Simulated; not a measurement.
Input for the program: U-CCSD(T)/cc-pV(D+d)Z on Si2H6 (SMILES [SiH3][SiH3]), a point of a bond scan (R = 4.689 Å). Files ending in .json are basis or fitting sets from the Basis Set Exchange.

Input:
```yaml
crystal:
  periodic: [false, false, false]
  atoms:
    - {symbol: Si, position_ang: [-1.16818991, 0.09529470, -0.01499423]}
    - {symbol: Si, position_ang: [3.50456973, -0.28588410, 0.04498269]}
    - {symbol: H, position_ang: [-1.74824247, -0.84295055, -1.00657633]}
    - {symbol: H, position_ang: [-1.56707583, 1.47655437, -0.37970226]}
    - {symbol: H, position_ang: [-1.72749062, -0.22223836, 1.32155194]}
    - {symbol: H, position_ang: [3.90345565, -1.66714377, 0.40969072]}
    - {symbol: H, position_ang: [4.08462229, 0.65236115, 1.03656479]}
    - {symbol: H, position_ang: [4.06387044, 0.03164896, -1.29156348]}
basis:
  gaussian:
    orbitals: cc-pV_D+d_Z.json
correlation: {method: ccsd_t, electrons: outside_noble_gas}
scf: {omitted_lower_state_checks: [cluster_reference]}
magnetization: {spin_polarized: true, initial_magnetization: 0}
```

Q: What total energy does the run end on?

A: -581.5079 hartree (reference determinant -581.2603, T1 diagnostic 0.013). Its determinant has ⟨S²⟩ = 0.98, a mixture of spin states.

Q: How many basis functions does it have, and what does it roughly cost on one machine?

A: 76 functions; around 7 core-seconds (rough).
